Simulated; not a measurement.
1T (CdI2-type) ZrTe2 was calculated with PBEsol+SOC (plane waves, PAW).

Settings: plane-wave cutoff 520 eV, 18×18×8 k mesh (along the axes of the cell as run), Fermi–Dirac smearing 0.05 eV, PAW data made under PBE.

Cell (relaxed at this level):

ZrTe$_{2}$ is taken in the trigonal space group P-3m1 (No. 164), the CdI2 type structure, Pearson symbol hP3. Cell: a = b = 3.8719 Å, c = 6.5942 Å, α = β = 90.00°, γ = 120.00°. Zr on 1a has 6 Te at 2.880 Å (octahedral). Te on 2d has 3 Zr at 2.880 Å (trigonal pyramidal). (Neighbours: up to the widest gap in distance over summed covalent radii, below 1.35, at either atom; cation-cation and far metal-metal contacts left out.)

### Question
Predict the bulk modulus B0.

### Answer

- bulk modulus B0 = 29.9 GPa

The run finds no gap.

Note: the cell comes from a level without a dispersion term, which matters for the spacing of layers, chains or molecules; the relaxation could not lower the start's symmetry, so the cell can be a saddle point above a distorted one; the bulk modulus comes from volumes at which shape and atoms were relaxed.

The program is an electronic-structure code.
